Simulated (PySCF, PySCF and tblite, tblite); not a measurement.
**C5H5N: telling isomers apart by computed NMR**

Can the signals of one isomer of C5H5N be assigned among several candidates?

Computed with tblite 0.8.0 (tight binding) and PySCF 2.14.0 (DFT, with response routines of our own); each step states its level. Atoms count from 0 throughout.

## 1. The molecule as given

11 atoms, charge 0, multiplicity 1; geometry from: MMFF94s geometry. This is the first candidate.

Bonds of the start (Å): C0–C1 1.40, C0–C5 1.38, C0–H6 1.09, C1–C2 1.39, C1–H7 1.07, C2–H8 1.09, C2–N3 1.34, C4–C5 1.39, C4–H9 1.08, C5–H10 1.09, N3–C4 1.35.

## 2. GFN2-xTB relaxation, isomer A, conformer 1

The job: settings as JSON, then the geometry in Å.

```
{"job": {"xc": "GFN2-xTB", "basis": "xTB", "kind": "relax"}, "charge": 0, "multiplicity": 1}
C      0.009700     1.174600     0.118700
C     -1.205000     0.486400     0.020400
C     -1.141800    -0.899500    -0.107700
N     -0.003400    -1.597500    -0.175600
C      1.146600    -0.904000    -0.070300
C      1.195400     0.474400     0.062300
H      0.003200     2.261000     0.227100
H     -2.145400     1.004500     0.073700
H     -2.056400    -1.486800    -0.183900
H      2.052300    -1.496300    -0.120900
H      2.150300     0.985900     0.130200
```

The run is started by

```console
$ OMP_NUM_THREADS=1 python ens_run.py task.json out
```

The driver reads the study from task.json and runs its stages one after another.

The log of the run:

```text
step      E/eV     max force
  0    -439.42801    1.238
  1    -439.45580    0.477
  2    -439.46219    0.195
  3    -439.46501    0.101
  4    -439.46605    0.066
  5    -439.46632    0.045
  6    -439.46657    0.046
  7    -439.46671    0.031
  8    -439.46671    0.031
  9    -439.46675    0.020
 10    -439.46678    0.014
 11    -439.46681    0.010
 12    -439.46681    0.010
 13    -439.46682    0.009
 14    -439.46682    0.007
 15    -439.46683    0.004
 16    -439.46683    0.003
```

Gain 0.039 eV; displacement 0.01 Å root mean square.

## 3. Shieldings, isomer A, conformer 1: mPW1PW91/pcSseg-1 in chloroform

The job: settings as JSON, then the geometry in Å.

```
{"job": {"xc": "mPW1PW91", "basis": "pcSseg-1", "solvent": "chloroform", "kind": "nmr", "pop": true}, "charge": 0, "multiplicity": 1}
C      0.002567     1.181737     0.117649
C     -1.190670     0.482531     0.029083
C     -1.134199    -0.896168    -0.111480
N     -0.002199    -1.576307    -0.163852
C      1.132110    -0.903554    -0.077256
C      1.193339     0.474860     0.063870
H      0.004359     2.257047     0.226812
H     -2.140671     0.993149     0.068326
H     -2.037317    -1.488338    -0.185783
H      2.033084    -1.501767    -0.123346
H      2.145021     0.979481     0.130015
```

The log of the run:

```text
coarse grid: 9592 points
cycle   1  E = -248.1387725317  dE =  1.065e+00  |g| = 2.918e-01  |ddm| = 3.160e+00
cycle   2  E = -248.1400127611  dE = -1.240e-03  |g| = 3.113e-01  |ddm| = 6.682e-01
cycle   3  E = -248.1614872144  dE = -2.147e-02  |g| = 5.570e-02  |ddm| = 2.912e-01
cycle   4  E = -248.1619779527  dE = -4.907e-04  |g| = 2.605e-02  |ddm| = 4.695e-02
cycle   5  E = -248.1621216789  dE = -1.437e-04  |g| = 6.970e-03  |ddm| = 2.604e-02
cycle   6  E = -248.1621325962  dE = -1.092e-05  |g| = 2.760e-03  |ddm| = 8.431e-03
cycle   7  E = -248.1621345575  dE = -1.961e-06  |g| = 2.265e-04  |ddm| = 2.302e-03
final grid: 93896 points
cycle   8  E = -248.1973942433  dE = -2.630e-05  |g| = 4.376e-03  |ddm| = 3.046e-02
cycle   9  E = -248.1973940298  dE =  2.135e-07  |g| = 4.698e-03  |ddm| = 8.841e-03
cycle  10  E = -248.1973991119  dE = -5.082e-06  |g| = 8.252e-04  |ddm| = 4.386e-03
cycle  11  E = -248.1973992598  dE = -1.479e-07  |g| = 2.205e-04  |ddm| = 7.844e-04
cycle  12  E = -248.1973992704  dE = -1.059e-08  |g| = 4.795e-05  |ddm| = 1.988e-04
cycle  13  E = -248.1973992708  dE = -4.263e-10  |g| = 2.009e-05  |ddm| = 4.603e-05
converged SCF energy = -248.1973992708

GIAO shielding tensors (ppm)
atom      isotropic    diamagn.    paramagn.     s11        s22        s33       span
  0 C       42.513     252.303    -209.791    -74.776     18.869    183.446    258.222
  1 C       56.340     256.320    -199.981    -59.197     49.344    178.872    238.068
  2 C       30.066     250.572    -220.507    -81.130     23.068    148.258    229.388
  3 N      -81.984     331.158    -413.141   -380.017   -173.712    307.779    687.796
  4 C       30.071     250.570    -220.499    -81.118     23.068    148.264    229.381
  5 C       56.351     256.318    -199.967    -59.175     49.345    178.882    238.056
  6 H       23.565      30.719      -7.154     20.534     23.345     26.816      6.282
  7 H       24.086      31.060      -6.973     21.501     23.410     27.348      5.847
  8 H       22.771      29.544      -6.773     18.850     22.764     26.700      7.850
  9 H       22.772      29.544      -6.773     18.850     22.765     26.700      7.851
 10 H       24.087      31.059      -6.972     21.501     23.411     27.348      5.847
```

Wall time 9.5 s (1 thread of Arm Neoverse V1, shared host).

This run: HOMO -7.56 eV, LUMO -0.78 eV; dipole 2.80 D.

## 4. Single-point energy, isomer A, conformer 1: B3LYP/def2-TZVP in chloroform

Changed since step 3:

```diff
@@ -1,2 +1,2 @@
-{"job": {"xc": "mPW1PW91", "basis": "pcSseg-1", "solvent": "chloroform", "kind": "nmr", "pop": true}, "charge": 0, "multiplicity": 1}
+{"job": {"xc": "B3LYP", "basis": "def2-TZVP", "solvent": "chloroform", "kind": "sp"}, "charge": 0, "multiplicity": 1}
 C      0.002567     1.181737     0.117649
```

The log of the run:

```text
coarse grid: 9592 points
cycle   1  E = -248.3584036096  dE =  9.968e-01  |g| = 3.630e-01  |ddm| = 2.773e+00
cycle   2  E = -248.3494439706  dE =  8.960e-03  |g| = 4.268e-01  |ddm| = 1.300e+00
cycle   3  E = -248.3917468807  dE = -4.230e-02  |g| = 7.330e-02  |ddm| = 7.684e-01
cycle   4  E = -248.3924926932  dE = -7.458e-04  |g| = 3.861e-02  |ddm| = 7.827e-02
cycle   5  E = -248.3928044344  dE = -3.117e-04  |g| = 1.005e-02  |ddm| = 3.825e-02
cycle   6  E = -248.3928266520  dE = -2.222e-05  |g| = 3.771e-03  |ddm| = 1.349e-02
cycle   7  E = -248.3928302777  dE = -3.626e-06  |g| = 3.262e-04  |ddm| = 2.991e-03
final grid: 93896 points
cycle   8  E = -248.3835537445  dE = -5.401e-05  |g| = 5.140e-03  |ddm| = 7.553e-02
cycle   9  E = -248.3835521551  dE =  1.589e-06  |g| = 5.659e-03  |ddm| = 1.499e-02
cycle  10  E = -248.3835599240  dE = -7.769e-06  |g| = 9.727e-04  |ddm| = 8.039e-03
cycle  11  E = -248.3835600949  dE = -1.709e-07  |g| = 4.333e-04  |ddm| = 1.248e-03
cycle  12  E = -248.3835601378  dE = -4.294e-08  |g| = 5.402e-05  |ddm| = 4.119e-04
cycle  13  E = -248.3835601383  dE = -4.910e-10  |g| = 2.652e-05  |ddm| = 6.248e-05
converged SCF energy = -248.3835601383
```

Wall time 9 s (1 thread of Arm Neoverse V1, shared host).

This run: HOMO -7.24 eV, LUMO -0.96 eV; dipole 2.81 D.

## 5. Couplings, isomer A, conformer 1: B3LYP/6-31G*+pcJ-1

Changed since step 4:

```diff
@@ -1,2 +1,2 @@
-{"job": {"xc": "B3LYP", "basis": "def2-TZVP", "solvent": "chloroform", "kind": "sp"}, "charge": 0, "multiplicity": 1}
+{"job": {"xc": "B3LYP", "basis": {"default": "6-31G*", "H": "pcJ-1"}, "nuclei": ["H", "F", "P", "Si", "B"], "kind": "j"}, "charge": 0, "multiplicity": 1}
 C      0.002567     1.181737     0.117649
```

The log of the run:

```text
coarse grid: 9592 points
cycle   1  E = -248.2993064082  dE =  1.029e+00  |g| = 3.523e-01  |ddm| = 3.359e+00
cycle   2  E = -248.2931114648  dE =  6.195e-03  |g| = 4.087e-01  |ddm| = 9.198e-01
cycle   3  E = -248.3329976143  dE = -3.989e-02  |g| = 8.338e-02  |ddm| = 4.926e-01
cycle   4  E = -248.3342266523  dE = -1.229e-03  |g| = 3.627e-02  |ddm| = 8.850e-02
cycle   5  E = -248.3345274682  dE = -3.008e-04  |g| = 1.080e-02  |ddm| = 4.324e-02
cycle   6  E = -248.3345580356  dE = -3.057e-05  |g| = 3.769e-03  |ddm| = 1.401e-02
cycle   7  E = -248.3345617286  dE = -3.693e-06  |g| = 3.137e-04  |ddm| = 3.396e-03
final grid: 93896 points
cycle   8  E = -248.2863559543  dE = -2.786e-05  |g| = 5.161e-03  |ddm| = 2.245e-02
cycle   9  E = -248.2863552171  dE =  7.372e-07  |g| = 5.565e-03  |ddm| = 1.198e-02
cycle  10  E = -248.2863631278  dE = -7.911e-06  |g| = 9.798e-04  |ddm| = 6.506e-03
cycle  11  E = -248.2863633444  dE = -2.166e-07  |g| = 3.027e-04  |ddm| = 1.115e-03
cycle  12  E = -248.2863633667  dE = -2.235e-08  |g| = 6.101e-05  |ddm| = 3.161e-04
cycle  13  E = -248.2863633675  dE = -7.353e-10  |g| = 2.692e-05  |ddm| = 6.953e-05
converged SCF energy = -248.2863633675

Indirect spin-spin couplings (Hz)
  i      j    bonds     total        FC       PSO       DSO        SD
  6 H    7 H    3      8.400     8.666     0.297    -0.563         -
  6 H    8 H    4      1.063     1.747     1.281    -1.966         -
  6 H    9 H    4      1.063     1.748     1.281    -1.966         -
  6 H   10 H    3      8.401     8.666     0.297    -0.563         -
  7 H    8 H    3      5.335     5.542     0.325    -0.531         -
  7 H    9 H    5      0.341     1.049     1.287    -1.995         -
  7 H   10 H    4      0.368     1.066     1.265    -1.963         -
  8 H    9 H    4     -1.475    -0.712     1.362    -2.125         -
  8 H   10 H    5      0.341     1.049     1.287    -1.995         -
  9 H   10 H    3      5.336     5.543     0.325    -0.532         -
```

Run time: 7.1 s. Hardware: 1 thread of Arm Neoverse V1, shared host.

In short: HOMO -6.78 eV, LUMO -0.54 eV; dipole 2.12 D.

## 6. The ensemble, isomer A: properties at mPW1PW91/pcSseg-1 in chloroform

The job: settings as JSON, then the geometry in Å.

```
{"job": {"study": "conf", "smiles": "c1ccncc1", "search": {"seed": 1952, "n_embed": 45, "ff_keep": 10, "window": 2.5, "nmax": 6, "temps": [250, 298.15, 350], "t_ref": 298.15, "order": 0.001}, "level": {"nmr": {"xc": "mPW1PW91", "basis": "pcSseg-1", "solvent": "chloroform"}, "sp": {"xc": "B3LYP", "basis": "def2-TZVP", "solvent": "chloroform"}, "j": {"xc": "B3LYP", "basis": {"default": "6-31G*", "H": "pcJ-1"}, "nuclei": ["H", "F", "P", "Si", "B"]}}, "kind": "conf"}, "charge": 0, "multiplicity": 1}
C      0.002567     1.181737     0.117649
C     -1.190670     0.482531     0.029083
C     -1.134199    -0.896168    -0.111480
N     -0.002199    -1.576307    -0.163852
C      1.132110    -0.903554    -0.077256
C      1.193339     0.474860     0.063870
H      0.004359     2.257047     0.226812
H     -2.140671     0.993149     0.068326
H     -2.037317    -1.488338    -0.185783
H      2.033084    -1.501767    -0.123346
H      2.145021     0.979481     0.130015
```

The log of the run:

```text
conformer  sym    E(xTB)   E(DFT)   G(298.15 K)  weight  dipole/D
    1     C2v     0.000    0.000    0.000   1.0000    2.812

mean shielding (ppm) by class
class atoms           250 K   298.15 K      350 K
  0 C  0             42.513     42.513     42.513
  1 C  1,5           56.345     56.345     56.345
  2 C  2,4           30.069     30.069     30.069
  3 N  3            -81.984    -81.984    -81.984
  4 H  6             23.565     23.565     23.565
  5 H  7,10          24.087     24.087     24.087
  6 H  8,9           22.771     22.771     22.771
```

The search (ETKDG and KDG, MMFF94s, GFN2-xTB) embedded 45 structures, kept 1 distinct ones after the force field and 1 after xTB; 1 was carried on (window 2.5 kcal/mol at the search's own energies). Energies: B3LYP/def2-TZVP in chloroform with D3(BJ).

The conformers at 298 K:

| no. | group | mirror pair | ΔE xTB | ΔE DFT | ΔG | weight (%) | μ (D) | A, B, C (GHz) |
| --- | --- | --- | --- | --- | --- | --- | --- | --- |
| 1 | C2v | no | 0.00 | 0.00 | 0.00 | 100.0 | 2.81 | 6.12, 5.92, 3.01 |

Energies in kcal/mol. ΔG holds xTB vibrations and rotation, symmetry numbers and mirror pairs.

Shifts against references run at the same level (13C TMS 186.7, 1H TMS 31.75 ppm of shielding), by class of atoms, at 298 K:

| atoms | environment | average |
| --- | --- | --- |
| C2, C4 | aromatic CH next to a ring nitrogen | 156.7 |
| C0 | aromatic CH | 144.2 |
| C1, C5 | aromatic CH | 130.4 |
| H8, H9 | hydrogen on an aromatic CH next to a ring nitrogen | 8.98 |
| H6 | hydrogen on an aromatic CH | 8.18 |
| H7, H10 | hydrogen on an aromatic CH | 7.66 |
| N3 | pyridine-type ring nitrogen | -82.0 (σ) |

Couplings (Hz, B3LYP/6-31G*+pcJ-1; one pair named for each class), from conformers that hold 100 % of the weight:

| pair | bonds | average |
| --- | --- | --- |
| H6–H7 | 3 | 8.4 |
| H7–H8 | 3 | 5.3 |
| H8–H9 | 4 | -1.5 |
| H6–H8 | 4 | 1.1 |

Effective distances for nuclear Overhauser effects, ⟨r⁻⁶⟩^(−1/6) over all pairs of two classes (Å): H6···H7 2.49; H7···H8 2.79.

## 7. GFN2-xTB relaxation, isomer B, conformer 1

The job: settings as JSON, then the geometry in Å.

```
{"job": {"xc": "GFN2-xTB", "basis": "xTB", "kind": "relax"}, "charge": 0, "multiplicity": 1}
C     -1.780100    -0.232700    -0.098000
C     -0.480100    -0.017500    -0.038000
C      0.613000    -0.960400     0.063600
C      1.715900    -0.200600     0.093600
N      1.503600     1.159300     0.058000
C      0.204900     1.285300    -0.029500
H     -2.198500    -1.231000    -0.095300
H     -2.481900     0.601900    -0.156600
H      0.542400    -2.033400     0.088600
H      2.722800    -0.593700     0.175200
H     -0.356400     2.225500    -0.087800
```

The log of the run:

```text
step      E/eV     max force
  0    -437.97665    2.050
  1    -438.03077    0.990
  2    -438.04992    0.408
  3    -438.05719    0.262
  4    -438.06602    0.229
  5    -438.06931    0.239
  6    -438.07259    0.148
  7    -438.07445    0.119
  8    -438.07556    0.088
  9    -438.07598    0.050
 10    -438.07610    0.029
 11    -438.07610    0.029
 12    -438.07613    0.025
 13    -438.07617    0.014
 14    -438.07619    0.017
 15    -438.07622    0.018
 16    -438.07627    0.025
 17    -438.07633    0.033
 18    -438.07637    0.017
 19    -438.07640    0.016
 20    -438.07642    0.014
 21    -438.07645    0.017
 22    -438.07646    0.012
 23    -438.07647    0.008
 24    -438.07647    0.006
 25    -438.07647    0.004
```

Gain 0.100 eV; displacement 0.04 Å root mean square.

## 8. Shieldings, isomer B, conformer 1: mPW1PW91/pcSseg-1 in chloroform

The job: settings as JSON, then the geometry in Å.

```
{"job": {"xc": "mPW1PW91", "basis": "pcSseg-1", "solvent": "chloroform", "kind": "nmr", "pop": false}, "charge": 0, "multiplicity": 1}
C     -1.804091    -0.238691    -0.099261
C     -0.490612    -0.016333    -0.030569
C      0.613671    -0.963661     0.060079
C      1.736672    -0.225812     0.104548
N      1.471350     1.153673     0.050093
C      0.200188     1.286082    -0.027735
H     -2.211549    -1.236910    -0.093746
H     -2.508541     0.574518    -0.162897
H      0.516612    -2.030527     0.083931
H      2.759656    -0.546722     0.172930
H     -0.277931     2.247054    -0.083337
```

The log of the run:

```text
coarse grid: 9592 points
cycle   1  E = -248.0801821601  dE =  1.038e+00  |g| = 3.232e-01  |ddm| = 3.209e+00
cycle   2  E = -248.0683667477  dE =  1.182e-02  |g| = 4.170e-01  |ddm| = 8.427e-01
cycle   3  E = -248.1075980514  dE = -3.923e-02  |g| = 8.411e-02  |ddm| = 4.292e-01
cycle   4  E = -248.1090198025  dE = -1.422e-03  |g| = 3.014e-02  |ddm| = 7.757e-02
cycle   5  E = -248.1092095406  dE = -1.897e-04  |g| = 1.269e-02  |ddm| = 3.740e-02
cycle   6  E = -248.1092496451  dE = -4.010e-05  |g| = 2.409e-03  |ddm| = 1.242e-02
cycle   7  E = -248.1092510074  dE = -1.362e-06  |g| = 3.653e-04  |ddm| = 2.497e-03
final grid: 93896 points
cycle   8  E = -248.1457784163  dE = -2.523e-05  |g| = 4.188e-03  |ddm| = 3.124e-02
cycle   9  E = -248.1457783128  dE =  1.035e-07  |g| = 4.423e-03  |ddm| = 8.772e-03
cycle  10  E = -248.1457828735  dE = -4.561e-06  |g| = 1.098e-03  |ddm| = 4.534e-03
cycle  11  E = -248.1457831680  dE = -2.945e-07  |g| = 1.793e-04  |ddm| = 1.002e-03
cycle  12  E = -248.1457831750  dE = -6.920e-09  |g| = 6.496e-05  |ddm| = 2.112e-04
cycle  13  E = -248.1457831759  dE = -9.485e-10  |g| = 1.577e-05  |ddm| = 6.595e-05
converged SCF energy = -248.1457831759

GIAO shielding tensors (ppm)
atom      isotropic    diamagn.    paramagn.     s11        s22        s33       span
  0 C       42.715     252.209    -209.494    -57.701     17.472    168.373    226.074
  1 C       30.184     260.496    -230.312    -66.412     23.744    133.221    199.633
  2 C       63.821     250.558    -186.737    -36.231     76.418    151.275    187.506
  3 C       29.985     252.771    -222.786    -66.857     46.901    109.911    176.768
  4 N      -94.893     331.483    -426.376   -377.017   -138.166    230.505    607.522
  5 C       21.342     249.446    -228.104    -79.620     29.628    114.018    193.638
  6 H       24.677      29.573      -4.896     22.421     23.445     28.164      5.743
  7 H       24.821      29.304      -4.483     22.460     23.900     28.102      5.642
  8 H       25.251      32.521      -7.269     24.335     24.498     26.922      2.587
  9 H       24.156      30.656      -6.500     22.455     22.772     27.241      4.786
 10 H       23.820      30.890      -7.070     22.634     23.012     25.814      3.180
```

It took 7.8 s on 1 thread of Arm Neoverse V1, shared host.

In short: HOMO -7.01 eV, LUMO -2.41 eV; dipole 3.94 D.

## 9. Single-point energy, isomer B, conformer 1: B3LYP/def2-TZVP in chloroform

Changed since step 8:

```diff
@@ -1,2 +1,2 @@
-{"job": {"xc": "mPW1PW91", "basis": "pcSseg-1", "solvent": "chloroform", "kind": "nmr", "pop": false}, "charge": 0, "multiplicity": 1}
+{"job": {"xc": "B3LYP", "basis": "def2-TZVP", "solvent": "chloroform", "kind": "sp"}, "charge": 0, "multiplicity": 1}
 C     -1.804091    -0.238691    -0.099261
```

The log of the run:

```text
coarse grid: 9592 points
cycle   1  E = -248.3007863793  dE =  9.721e-01  |g| = 3.872e-01  |ddm| = 2.703e+00
cycle   2  E = -248.2724216861  dE =  2.836e-02  |g| = 5.312e-01  |ddm| = 1.034e+00
cycle   3  E = -248.3372250870  dE = -6.480e-02  |g| = 1.196e-01  |ddm| = 6.236e-01
cycle   4  E = -248.3400484579  dE = -2.823e-03  |g| = 4.202e-02  |ddm| = 9.140e-02
cycle   5  E = -248.3404104412  dE = -3.620e-04  |g| = 1.797e-02  |ddm| = 3.714e-02
cycle   6  E = -248.3404911024  dE = -8.066e-05  |g| = 3.586e-03  |ddm| = 1.464e-02
cycle   7  E = -248.3404940181  dE = -2.916e-06  |g| = 4.959e-04  |ddm| = 3.145e-03
final grid: 93896 points
cycle   8  E = -248.3330257979  dE = -4.852e-05  |g| = 5.162e-03  |ddm| = 7.875e-02
cycle   9  E = -248.3330242390  dE =  1.559e-06  |g| = 5.628e-03  |ddm| = 1.094e-02
cycle  10  E = -248.3330318513  dE = -7.612e-06  |g| = 1.477e-03  |ddm| = 5.981e-03
cycle  11  E = -248.3330323726  dE = -5.213e-07  |g| = 3.347e-04  |ddm| = 1.160e-03
cycle  12  E = -248.3330323991  dE = -2.650e-08  |g| = 9.137e-05  |ddm| = 2.787e-04
cycle  13  E = -248.3330324007  dE = -1.588e-09  |g| = 3.836e-05  |ddm| = 8.402e-05
cycle  14  E = -248.3330324010  dE = -3.274e-10  |g| = 8.347e-06  |ddm| = 2.604e-05
converged SCF energy = -248.3330324010
```

Wall time 9.5 s (1 thread of Arm Neoverse V1, shared host).

Key values: HOMO -6.71 eV, LUMO -2.53 eV; dipole 3.84 D.

## 10. Couplings, isomer B, conformer 1: B3LYP/6-31G*+pcJ-1

Changed since step 9:

```diff
@@ -1,2 +1,2 @@
-{"job": {"xc": "B3LYP", "basis": "def2-TZVP", "solvent": "chloroform", "kind": "sp"}, "charge": 0, "multiplicity": 1}
+{"job": {"xc": "B3LYP", "basis": {"default": "6-31G*", "H": "pcJ-1"}, "nuclei": ["H", "F", "P", "Si", "B"], "kind": "j"}, "charge": 0, "multiplicity": 1}
 C     -1.804091    -0.238691    -0.099261
```

The log of the run:

```text
coarse grid: 9592 points
cycle   1  E = -248.2368156610  dE =  1.009e+00  |g| = 3.846e-01  |ddm| = 3.399e+00
cycle   2  E = -248.1966488815  dE =  4.017e-02  |g| = 5.679e-01  |ddm| = 1.045e+00
cycle   3  E = -248.2743480740  dE = -7.770e-02  |g| = 1.469e-01  |ddm| = 6.622e-01
cycle   4  E = -248.2792789666  dE = -4.931e-03  |g| = 4.651e-02  |ddm| = 1.573e-01
cycle   5  E = -248.2797575985  dE = -4.786e-04  |g| = 2.302e-02  |ddm| = 6.616e-02
cycle   6  E = -248.2799018375  dE = -1.442e-04  |g| = 2.921e-03  |ddm| = 2.252e-02
cycle   7  E = -248.2799034912  dE = -1.654e-06  |g| = 1.192e-03  |ddm| = 3.818e-03
final grid: 93896 points
cycle   8  E = -248.2331864145  dE = -2.493e-05  |g| = 5.515e-03  |ddm| = 2.427e-02
cycle   9  E = -248.2331808517  dE =  5.563e-06  |g| = 7.158e-03  |ddm| = 1.396e-02
cycle  10  E = -248.2331939982  dE = -1.315e-05  |g| = 2.017e-03  |ddm| = 8.628e-03
cycle  11  E = -248.2331951232  dE = -1.125e-06  |g| = 2.754e-04  |ddm| = 1.853e-03
cycle  12  E = -248.2331951359  dE = -1.270e-08  |g| = 1.911e-04  |ddm| = 4.446e-04
cycle  13  E = -248.2331951449  dE = -9.044e-09  |g| = 2.903e-05  |ddm| = 1.698e-04
cycle  14  E = -248.2331951451  dE = -1.552e-10  |g| = 1.221e-05  |ddm| = 2.841e-05
converged SCF energy = -248.2331951451

Indirect spin-spin couplings (Hz)
  i      j    bonds     total        FC       PSO       DSO        SD
  6 H    7 H    2     -0.587     0.209     2.800    -3.595         -
  6 H    8 H    4     -0.545    -0.748    -0.399     0.602         -
  6 H    9 H    5      0.927     1.345     0.855    -1.273         -
  6 H   10 H    4     -0.733    -0.138     1.128    -1.723         -
  7 H    8 H    4     -1.778    -1.118     1.093    -1.753         -
  7 H    9 H    5      1.599     2.139     0.997    -1.537         -
  7 H   10 H    4      0.658     0.380    -0.461     0.739         -
  8 H    9 H    3      3.993     4.546     0.689    -1.242         -
  8 H   10 H    4      0.902     1.675     1.475    -2.248         -
  9 H   10 H    4     -1.039    -0.163     1.494    -2.370         -
```

It took 7.2 s on 1 thread of Arm Neoverse V1, shared host.

Key values: HOMO -6.42 eV, LUMO -2.26 eV; dipole 2.80 D.

(Continued in part 2 of 3.)
